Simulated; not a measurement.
We consider 1T (CdI2-type) HfSe2, described by r²SCAN0 (PAW).

Settings: plane-wave cutoff 520 eV, 9×9×4 k mesh (along the axes of the cell as run), Fermi–Dirac smearing 0.01 eV, scalar-relativistic PAW data made under PBE.

Cell (relaxed at this level):

```yaml
crystal:
  lattice:
    - [1.88664, -3.26775, 0.00000]
    - [1.88664, 3.26775, 0.00000]
    - [0.00000, 0.00000, 6.46505]
  atoms:
    - { symbol: Hf, position: [0.00000, 0.00000, 0.00000] }
    - { symbol: Se, position: [0.33333, 0.66667, 0.23902] }
    - { symbol: Se, position: [0.66667, 0.33333, 0.76098] }
```

Question: Predict the band gap and smallest direct gap on the k points sampled.

Answer: 
- band gap: 2.17 eV
- smallest direct gap on the k points sampled: 3.17 eV

Note: the cell comes from a level without a dispersion term, which matters for the spacing of layers, chains or molecules; the cell has widely spaced layers and the level no dispersion term, so their spacing and the moduli can rest on weak binding.

Spin–orbit coupling is not included.

Computed values are for the static lattice.

Cost on a shared machine: about 2.0 core-hours (a rough figure).
